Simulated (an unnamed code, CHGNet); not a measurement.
## C (R-3m, No. 166, 8 atoms in the cell; start mp-569416; a stacking of flat graphite-like layers, another than the usual one): equilibrium volume per atom by level of theory

No measured value is used here.

| level (code) | value (Å³/atom) |
|---|---|
| CHGNet 0.3.0 (layers left unevenly spaced, no true equilibrium) | 14.17 |
| PBE (unnamed code) | ? |
| PBE-D3(BJ) (unnamed code) | 8.99 |
| r²SCAN-D4 (unnamed code) | 8.91 |

### Question
Fill in the missing entries.

### Answer

- PBE (unnamed code), value (Å³/atom): 11.72

PBE has no dispersion term, so its layers lie much further apart than with D3(BJ). CHGNet 0.3.0: the start had unevenly spaced layers, and the relaxation left them so, with a gap too wide for the layers to hold each other. Its volume therefore hangs on the start. CHGNet 0.3.0, PBE, PBE-D3(BJ), r²SCAN-D4: the relaxation could not lower the start's symmetry, so the cell can be a saddle point above a distorted one. The unnamed code's density-functional and Hartree–Fock values are scalar-relativistic unless marked +SOC, with PAW data made under PBE.

Machine-learned potentials (CHGNet 0.3.0) are trained on DFT data: a solid inside that data is no test of them.

A start named mp-… is a Materials Project structure, which need not be a measured phase.
